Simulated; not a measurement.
# C4H8O: levels of theory

The task, for C4H8O: compare levels of theory; the runs are relaxing the atoms, harmonic vibrations and batch of species.

Method: DFT unrestricted wB97X-V, Gaussian basis def2-TZVP, and further levels as typed in the inputs.

## (1) Starting point

Bond lengths: O1–C2 1.170 Å, C2–C3 1.646 Å, C3–C4 1.503 Å, C3–C5 1.522 Å, C2–H6 1.108 Å, C3–H7 1.096 Å, C4–H8 1.089 Å, C4–H9 1.089 Å, C4–H10 1.096 Å, C5–H11 1.090 Å, C5–H12 1.089 Å, C5–H13 1.098 Å. Angles (14 of 21 angles, heavy atoms first): O1–C2–C3 122.8°, C2–C3–C4 111.6°, C2–C3–C5 102.4°, C4–C3–C5 117.0°, O1–C2–H6 124.5°, C3–C2–H6 112.7°, C2–C3–H7 99.0°, C4–C3–H7 113.0°, C5–C3–H7 111.9°, C3–C4–H8 112.4°, C3–C4–H9 112.7°, C3–C4–H10 106.4°, C3–C5–H11 112.4°, C3–C5–H12 113.6°.

As a file:

```xyz
13

O    -1.1422   -2.0047   -0.1554
C    -1.2024   -0.8972   -0.5282
C     0.0462    0.1633   -0.3730
C     1.3472   -0.5467   -0.1257
C    -0.4512    1.0941    0.7232
H    -2.0980   -0.4379   -0.9916
H    -0.0041    0.6336   -1.3615
H     1.3742   -1.0352    0.8469
H     1.5878   -1.2663   -0.9071
H     2.1283    0.2219   -0.1454
H    -0.4868    0.6060    1.6967
H    -1.4107    1.5588    0.4995
H     0.2980    1.8948    0.7815
```

## (2) Relaxing the atoms: C4H8O, charge +1

It takes the final geometry of an earlier run.

Input file input.yaml:

```yaml
relax:
  f_tol: 0.001
  max_steps: 200
crystal:
  periodic: [false, false, false]
  atoms:
    - { symbol: O, position_ang: [-1.14224993, -2.00470175, -0.15544957] }
    - { symbol: C, position_ang: [-1.20235834, -0.89719312, -0.52822179] }
    - { symbol: C, position_ang: [0.0461872, 0.16332682, -0.37296653] }
    - { symbol: C, position_ang: [1.34721025, -0.54673085, -0.12571927] }
    - { symbol: C, position_ang: [-0.45116919, 1.09405245, 0.72316767] }
    - { symbol: H, position_ang: [-2.09804651, -0.43791162, -0.99163943] }
    - { symbol: H, position_ang: [-0.00406303, 0.63356005, -1.36147021] }
    - { symbol: H, position_ang: [1.37419281, -1.03519025, 0.84693652] }
    - { symbol: H, position_ang: [1.58784876, -1.2662905, -0.90709715] }
    - { symbol: H, position_ang: [2.12826876, 0.22189795, -0.14537981] }
    - { symbol: H, position_ang: [-0.48679514, 0.60598206, 1.69670082] }
    - { symbol: H, position_ang: [-1.4107057, 1.55875745, 0.49954975] }
    - { symbol: H, position_ang: [0.29797188, 1.89478421, 0.78152657] }
magnetization:
  spin_polarized: true
  initial_magnetization: 1
total_charge: 1
basis:
  gaussian: { orbitals: def2-TZVP }
hamiltonian:
  xc: { name: wB97X-V }
```

Started as:

```
$ dft run input.yaml --threads 4 --pin off --max-ram 12288MiB --backend cpu --events-out ev --progress --plain --runs-dir out
```

The program printed:

```text
Warning: RAYON_NUM_THREADS=4 ignored (pool sized by the plan → 4); use --threads N
The last accepted step is kept in <dir> (removed where the run ends without a failure and the disk answers)
Engine: dft, x86_64-unknown-linux-gnu
Functional definition: wB97X-V
  parameter omega = 0.3/bohr
  parameter cx = 0.167
  parameter cx1 = 0.603
  parameter cx2 = 1.194
  parameter css0 = 0.556
  parameter css1 = -0.257
  parameter cos0 = 1.219
  parameter cos1 = -1.850
  parameter b = 6.0
  parameter c = 0.01
  exchange = spin_sum(e_x_unif_sr(omega)*poly(b97_u_x, 1 - cx, cx1, cx2)) + cx*exact_x_sr(omega) + exact_x_lr(omega)
  correlation = spin_sum(e_c_pw_same_spin*poly(b97_u_same, css0, css1))
      + integral(e_c_pw_opposite_spin*poly(b97_u_opposite, cos0, cos1)) + vv10(b, c)
1223 factors; their error is unknown
378 factors; integrals over basis functions are off by at most 5.7e-7 eV
mean field evaluation 1: about -6308.1021 eV, gradient 4.5e1 eV
mean field evaluation 2: about -6309.6261 eV, gradient 4.4e1 eV
mean field evaluation 4: about -6316.3153 eV, gradient 2.7e0 eV
mean field evaluation 8: about -6316.3773 eV, gradient 2.3e-1 eV
mean field evaluation 16: about -6316.3525 eV, gradient 6.5e-3 eV
mean field -6316.35246308 eV, -232.1216716407 hartree, gradient 5.2e-5 eV, S^2 0.758030; 0 other end points of the search recorded, 0 dependent functions left out
the calculation of the forces begins
reference -6316.35246130 eV, -232.1216715752 hartree; 20, 19 occupied and 183, 184 virtual orbitals, 1223 factors
relax step   1: F+E_penalty+E_count = -6316.35246308 eV  Δ(F+E_penalty+E_count) = +0.000e0 eV  max|allowed force component| = 1.872e-1 eV/Å  Δτ_max = 0.0000 Å  (38 SCF iters, accepted)
these checks for a lower state are left out or cut short: starts, cluster_reference, orbital_swaps, neighbouring_geometries, increment
1223 factors; their error is unknown
378 factors; integrals over basis functions are off by at most 5.5e-7 eV
mean field -6316.35465339 eV, -232.1217521333 hartree, gradient 2.1e-5 eV, S^2 0.758011; 0 other end points of the search recorded, 0 dependent functions left out
the calculation of the forces begins
reference -6316.35465161 eV, -232.1217520677 hartree; 20, 19 occupied and 183, 184 virtual orbitals, 1223 factors
relax step   2: F+E_penalty+E_count = -6316.35465339 eV  Δ(F+E_penalty+E_count) = -2.190e-3 eV  max|allowed force component| = 1.051e-1 eV/Å  Δτ_max = 0.0211 Å  (44 SCF iters, accepted)
these checks for a lower state are left out or cut short: starts, cluster_reference, orbital_swaps, neighbouring_geometries, increment
1223 factors; their error is unknown
378 factors; integrals over basis functions are off by at most 5.5e-7 eV
mean field evaluation 32: about -6316.3707 eV, gradient 5.4e-3 eV
mean field -6316.35544722 eV, -232.1217813059 hartree, gradient 1.7e-5 eV, S^2 0.757988; 0 other end points of the search recorded, 0 dependent functions left out
the calculation of the forces begins
reference -6316.35544544 eV, -232.1217812404 hartree; 20, 19 occupied and 183, 184 virtual orbitals, 1223 factors
relax step   3: F+E_penalty+E_count = -6316.35544722 eV  Δ(F+E_penalty+E_count) = -7.938e-4 eV  max|allowed force component| = 1.007e-1 eV/Å  Δτ_max = 0.0136 Å  (44 SCF iters, accepted)
[... from here on, the SCF cycles and remarks between the steps are left out ...]
relax step   4: F+E_penalty+E_count = -6316.35583230 eV  Δ(F+E_penalty+E_count) = -3.851e-4 eV  max|allowed force component| = 1.018e-1 eV/Å  Δτ_max = 0.0056 Å  (44 SCF iters, accepted)
relax step   5: F+E_penalty+E_count = -6316.35591735 eV  Δ(F+E_penalty+E_count) = -8.505e-5 eV  max|allowed force component| = 1.378e-1 eV/Å  Δτ_max = 0.0075 Å  (44 SCF iters, accepted)
relax step   6: F+E_penalty+E_count = -6316.35634087 eV  Δ(F+E_penalty+E_count) = -4.235e-4 eV  max|allowed force component| = 4.559e-2 eV/Å  Δτ_max = 0.0048 Å  (44 SCF iters, accepted)
relax step   7: F+E_penalty+E_count = -6316.35650345 eV  Δ(F+E_penalty+E_count) = -1.626e-4 eV  max|allowed force component| = 2.917e-2 eV/Å  Δτ_max = 0.0047 Å  (44 SCF iters, accepted)
relax step   8: F+E_penalty+E_count = -6316.35658712 eV  Δ(F+E_penalty+E_count) = -8.368e-5 eV  max|allowed force component| = 2.476e-2 eV/Å  Δτ_max = 0.0048 Å  (45 SCF iters, accepted)
relax step   9: F+E_penalty+E_count = -6316.35664977 eV  Δ(F+E_penalty+E_count) = -6.265e-5 eV  max|allowed force component| = 1.571e-2 eV/Å  Δτ_max = 0.0068 Å  (45 SCF iters, accepted)
relax step  10: F+E_penalty+E_count = -6316.35665788 eV  Δ(F+E_penalty+E_count) = -8.104e-6 eV  max|allowed force component| = 1.667e-2 eV/Å  Δτ_max = 0.0039 Å  (46 SCF iters, accepted)
relax step  11: F+E_penalty+E_count = -6316.35667404 eV  Δ(F+E_penalty+E_count) = -1.616e-5 eV  max|allowed force component| = 2.736e-2 eV/Å  Δτ_max = 0.0094 Å  (43 SCF iters, accepted)
relax step  12: F+E_penalty+E_count = -6316.35669984 eV  Δ(F+E_penalty+E_count) = -2.580e-5 eV  max|allowed force component| = 1.529e-2 eV/Å  Δτ_max = 0.0016 Å  (45 SCF iters, accepted)
relax step  13: F+E_penalty+E_count = -6316.35668278 eV  Δ(F+E_penalty+E_count) = +1.706e-5 eV  max|allowed force component| = 2.413e-2 eV/Å  Δτ_max = 0.0051 Å  (46 SCF iters, rejected (line search))
relax step  14: F+E_penalty+E_count = -6316.35671629 eV  Δ(F+E_penalty+E_count) = -1.644e-5 eV  max|allowed force component| = 4.553e-3 eV/Å  Δτ_max = 0.0026 Å  (45 SCF iters, accepted)
relax step  15: F+E_penalty+E_count = -6316.35672168 eV  Δ(F+E_penalty+E_count) = -5.391e-6 eV  max|allowed force component| = 3.992e-3 eV/Å  Δτ_max = 0.0032 Å  (45 SCF iters, accepted)
relax step  16: F+E_penalty+E_count = -6316.35672091 eV  Δ(F+E_penalty+E_count) = +7.732e-7 eV  max|allowed force component| = 5.825e-3 eV/Å  Δτ_max = 0.0024 Å  (45 SCF iters, rejected (line search))
relax step  17: F+E_penalty+E_count = -6316.35672384 eV  Δ(F+E_penalty+E_count) = -2.162e-6 eV  max|allowed force component| = 2.157e-3 eV/Å  Δτ_max = 0.0012 Å  (44 SCF iters, accepted)
relax step  18: F+E_penalty+E_count = -6316.35672646 eV  Δ(F+E_penalty+E_count) = -2.615e-6 eV  max|allowed force component| = 3.229e-3 eV/Å  Δτ_max = 0.0036 Å  (45 SCF iters, accepted)
relax step  19: F+E_penalty+E_count = -6316.35672685 eV  Δ(F+E_penalty+E_count) = -3.957e-7 eV  max|allowed force component| = 1.468e-3 eV/Å  Δτ_max = 0.0008 Å  (45 SCF iters, accepted)
relax step  20: F+E_penalty+E_count = -6316.35672712 eV  Δ(F+E_penalty+E_count) = -2.649e-7 eV  max|allowed force component| = 1.364e-3 eV/Å  Δτ_max = 0.0005 Å  (46 SCF iters, accepted)
relax step  21: F+E_penalty+E_count = -6316.35672717 eV  Δ(F+E_penalty+E_count) = -5.217e-8 eV  max|allowed force component| = 1.205e-3 eV/Å  Δτ_max = 0.0002 Å  (45 SCF iters, accepted)
relax step  22: F+E_penalty+E_count = -6316.35672711 eV  Δ(F+E_penalty+E_count) = +6.236e-8 eV  max|allowed force component| = 1.550e-3 eV/Å  Δτ_max = 0.0006 Å  (45 SCF iters, rejected (line search))
these checks for a lower state are left out or cut short: starts, cluster_reference, orbital_swaps, neighbouring_geometries, increment
1223 factors; their error is unknown
378 factors; integrals over basis functions are off by at most 5.5e-7 eV
mean field -6316.35672725 eV, -232.1218283463 hartree, gradient 2.3e-5 eV, S^2 0.757945; 0 other end points of the search recorded, 0 dependent functions left out
the calculation of the forces begins
reference -6316.35672546 eV, -232.1218282803 hartree; 20, 19 occupied and 183, 184 virtual orbitals, 1223 factors
relax step  23: F+E_penalty+E_count = -6316.35672725 eV  Δ(F+E_penalty+E_count) = -8.619e-8 eV  max|allowed force component| = 3.996e-4 eV/Å  Δτ_max = 0.0002 Å  (44 SCF iters, accepted)
1223 factors; their error is unknown
378 factors; integrals over basis functions are off by at most 5.5e-7 eV
mean field evaluation 192: about -6316.3815 eV, gradient 2.4e-1 eV
mean field -6316.35672725 eV, -232.1218283463 hartree, gradient 2.3e-5 eV, S^2 0.757945; 1 other end points of the search recorded, 0 dependent functions left out
the calculation of the forces begins
reference -6316.35672546 eV, -232.1218282803 hartree; 20, 19 occupied and 183, 184 virtual orbitals, 1223 factors
Total energy: -6316.35672546 eV, -232.1218282803 hartree
Atom 0 at    -1.098732    -2.011056    -0.195951 Å, force    -0.000111    -0.000100    -0.000064 eV/Å
Atom 1 at    -1.192051    -0.889569    -0.526046 Å, force     0.000389     0.000378     0.000168 eV/Å
Atom 2 at     0.036529     0.159224    -0.381343 Å, force    -0.000400    -0.000320    -0.000221 eV/Å
Atom 3 at     1.345177    -0.547574    -0.123702 Å, force     0.000176     0.000138     0.000057 eV/Å
Atom 4 at    -0.447690     1.102255     0.715542 Å, force     0.000022     0.000078     0.000044 eV/Å
Atom 5 at    -2.125886    -0.444345    -0.932003 Å, force    -0.000127    -0.000117    -0.000026 eV/Å
Atom 6 at    -0.008288     0.631125    -1.372344 Å, force     0.000058     0.000025     0.000045 eV/Å
Atom 7 at     1.355922    -1.041242     0.850111 Å, force     0.000002    -0.000017    -0.000009 eV/Å
Atom 8 at     1.589914    -1.269058    -0.905300 Å, force    -0.000049     0.000008     0.000006 eV/Å
Atom 9 at     2.124818     0.221602    -0.126861 Å, force    -0.000010    -0.000044     0.000010 eV/Å
Atom 10 at    -0.503279     0.603839     1.686236 Å, force    -0.000008    -0.000015    -0.000014 eV/Å
Atom 11 at    -1.402276     1.579751     0.483954 Å, force     0.000023    -0.000024    -0.000043 eV/Å
Atom 12 at     0.312132     1.889390     0.787645 Å, force     0.000034     0.000010     0.000045 eV/Å
Dipole moment:    -0.357539     0.246965    -0.276288 e Å
```

Wall time 3.6 min (4 threads of Intel Xeon Platinum 8488C (Sapphire Rapids), shared host); peak memory 0.89 GiB.

Step by step:

```
step  E - E(step 1) (eV)  largest force component (eV/Å)
   1              0.0000                          0.1872
   2             -0.0022                          0.1051
   3             -0.0030                          0.1007
   4             -0.0034                          0.1018
   5             -0.0035                          0.1378
   6             -0.0039                          0.0456
   7             -0.0040                          0.0292
   8             -0.0041                          0.0248
   9             -0.0042                          0.0157
  10             -0.0042                          0.0167
  11             -0.0042                          0.0274
  12             -0.0042                          0.0153
  13             -0.0042                          0.0241
  14             -0.0043                          0.0046
  15             -0.0043                          0.0040
  16             -0.0043                          0.0058
  17             -0.0043                          0.0022
  18             -0.0043                          0.0032
  19             -0.0043                          0.0015
  20             -0.0043                          0.0014
  21             -0.0043                          0.0012
  22             -0.0043                          0.0015
  23             -0.0043                          0.0004
```

Step 1 is the start. Steps 13, 16, 22 were tried and not accepted.

Before: Bond lengths: O1–C2 1.170 Å, C2–C3 1.646 Å, C3–C4 1.503 Å, C3–C5 1.522 Å, C2–H6 1.108 Å, C3–H7 1.096 Å, C4–H8 1.089 Å, C4–H9 1.089 Å, C4–H10 1.096 Å, C5–H11 1.090 Å, C5–H12 1.089 Å, C5–H13 1.098 Å. Angles (14 of 21 angles, heavy atoms first): O1–C2–C3 122.8°, C2–C3–C4 111.6°, C2–C3–C5 102.4°, C4–C3–C5 117.0°, O1–C2–H6 124.5°, C3–C2–H6 112.7°, C2–C3–H7 99.0°, C4–C3–H7 113.0°, C5–C3–H7 111.9°, C3–C4–H8 112.4°, C3–C4–H9 112.7°, C3–C4–H10 106.4°, C3–C5–H11 112.4°, C3–C5–H12 113.6°.

After: Bond lengths: O1–C2 1.173 Å, C2–C3 1.622 Å, C3–C4 1.509 Å, C3–C5 1.525 Å, C2–H6 1.111 Å, C3–H7 1.099 Å, C4–H8 1.092 Å, C4–H9 1.091 Å, C4–H10 1.095 Å, C5–H11 1.093 Å, C5–H12 1.092 Å, C5–H13 1.096 Å. Angles (14 of 21 angles, heavy atoms first): O1–C2–C3 122.2°, C2–C3–C4 111.7°, C2–C3–C5 102.9°, C4–C3–C5 116.2°, O1–C2–H6 123.6°, C3–C2–H6 114.2°, C2–C3–H7 99.6°, C4–C3–H7 113.0°, C5–C3–H7 111.7°, C3–C4–H8 111.9°, C3–C4–H9 112.4°, C3–C4–H10 106.7°, C3–C5–H11 111.9°, C3–C5–H12 113.3°.

## (3) Harmonic vibrations

It takes the final geometry of step 2.

Input file input.yaml:

```yaml
crystal:
  periodic: [false, false, false]
  atoms:
    - { symbol: O, position_ang: [-1.09873177, -2.01105613, -0.19595098] }
    - { symbol: C, position_ang: [-1.19205075, -0.88956949, -0.52604641] }
    - { symbol: C, position_ang: [0.03652948, 0.15922427, -0.38134338] }
    - { symbol: C, position_ang: [1.34517687, -0.54757386, -0.12370201] }
    - { symbol: C, position_ang: [-0.44769003, 1.10225508, 0.71554182] }
    - { symbol: H, position_ang: [-2.12588565, -0.44434521, -0.93200273] }
    - { symbol: H, position_ang: [-0.00828831, 0.63112493, -1.37234377] }
    - { symbol: H, position_ang: [1.35592237, -1.0412418, 0.8501112] }
    - { symbol: H, position_ang: [1.58991448, -1.26905781, -0.90530045] }
    - { symbol: H, position_ang: [2.124818, 0.22160234, -0.12686096] }
    - { symbol: H, position_ang: [-0.50327855, 0.60383877, 1.68623566] }
    - { symbol: H, position_ang: [-1.40227648, 1.57975149, 0.48395436] }
    - { symbol: H, position_ang: [0.31213215, 1.88939032, 0.78764523] }
magnetization:
  spin_polarized: true
  initial_magnetization: 1
total_charge: 1
basis:
  gaussian: { orbitals: def2-TZVP }
hamiltonian:
  xc: { name: wB97X-V }
phonons: {}
```

Started as:

```
$ dft run input.yaml --threads 4 --pin off --max-ram 12288MiB --backend cpu --events-out ev --progress --plain --runs-dir out
```

The program printed, shortened:

```text
Warning: RAYON_NUM_THREADS=4 ignored (pool sized by the plan → 4); use --threads N
[...]
[... 1 set-up line as earlier in the session ...]
[...]
      + integral(e_c_pw_opposite_spin*poly(b97_u_opposite, cos0, cos1)) + vv10(b, c)
1223 factors; their error is unknown
378 factors; integrals over basis functions are off by at most 5.5e-7 eV
[...]
reference -6316.35654066 eV, -232.1218214892 hartree; 20, 19 occupied and 183, 184 virtual orbitals, 1223 factors
[...]
1223 factors; their error is unknown
378 factors; integrals over basis functions are off by at most 5.5e-7 eV
mean field -6316.35654273 eV, -232.1218215651 hartree, gradient 1.9e-6 eV, S^2 0.757945; 0 other end points of the search recorded, 0 dependent functions left out
[...]
reference -6316.35654094 eV, -232.1218214994 hartree; 20, 19 occupied and 183, 184 virtual orbitals, 1223 factors
```

## (4) The output, continued: c-wb-vib

Output, continued, shortened:

```text
[...]
1223 factors; their error is unknown
378 factors; integrals over basis functions are off by at most 5.5e-7 eV
[...]
mean field -6316.35655168 eV, -232.1218218939 hartree, gradient 1.9e-6 eV, S^2 0.757945; 0 other end points of the search recorded, 0 dependent functions left out
[...]
reference -6316.35654989 eV, -232.1218218282 hartree; 20, 19 occupied and 183, 184 virtual orbitals, 1223 factors
[...]
1223 factors; their error is unknown
[...]
1223 factors; their error is unknown
378 factors; integrals over basis functions are off by at most 5.5e-7 eV
mean field -6316.35666255 eV, -232.1218259685 hartree, gradient 1.9e-6 eV, S^2 0.757945; 0 other end points of the search recorded, 0 dependent functions left out
[...]
reference -6316.35666076 eV, -232.1218259027 hartree; 20, 19 occupied and 183, 184 virtual orbitals, 1223 factors
[...]
1223 factors; their error is unknown
378 factors; integrals over basis functions are off by at most 5.5e-7 eV
```

## (5) More of the same log: c-wb-vib

Output, continued, shortened:

```text
mean field -6316.35666269 eV, -232.1218259735 hartree, gradient 1.9e-6 eV, S^2 0.757945; 0 other end points of the search recorded, 0 dependent functions left out
[...]
reference -6316.35666090 eV, -232.1218259077 hartree; 20, 19 occupied and 183, 184 virtual orbitals, 1223 factors
[...]
1223 factors; their error is unknown
378 factors; integrals over basis functions are off by at most 5.5e-7 eV
[...]
Atom 12 at     0.312132     1.889390     0.787645 Å, force    -0.000005    -0.000014     0.000050 eV/Å
Dipole moment:    -0.357539     0.246965    -0.276288 e Å
Vibrations: 66.92 211.58 244.42 268.24 316.04 367.85 449.61 481.07 833.11 871.37 928.62 948.99 1002.54 1034.44 1121.68 1197.57 1240.48 1348.01 1400.30 1426.28 1455.57 1472.12 1480.19 1502.45 1812.01 2926.53 3054.22 3067.25 3070.03 3132.36 3143.67 3162.90 3170.74 cm⁻¹, zero-point energy 2.988588 eV
```

Wall time 7.9 min (4 threads of Intel Xeon Platinum 8488C (Sapphire Rapids), shared host); peak memory 0.84 GiB.

Harmonic frequencies from the force constants, with rigid motions projected out (i: imaginary):

| mode | cm⁻¹ |
| --- | --- |
| 1 | 67 |
| 2 | 212 |
| 3 | 244 |
| 4 | 268 |
| 5 | 316 |
| 6 | 368 |
| 7 | 450 |
| 8 | 481 |
| 9 | 833 |
| 10 | 872 |
| 11 | 929 |
| 12 | 949 |
| 13 | 1003 |
| 14 | 1035 |
| 15 | 1122 |
| 16 | 1198 |
| 17 | 1241 |
| 18 | 1348 |
| 19 | 1401 |
| 20 | 1426 |
| 21 | 1456 |
| 22 | 1472 |
| 23 | 1480 |
| 24 | 1503 |
| 25 | 1813 |
| 26 | 2927 |
| 27 | 3055 |
| 28 | 3068 |
| 29 | 3070 |
| 30 | 3133 |
| 31 | 3144 |
| 32 | 3163 |
| 33 | 3171 |

(Continued in part 2 of 3.)
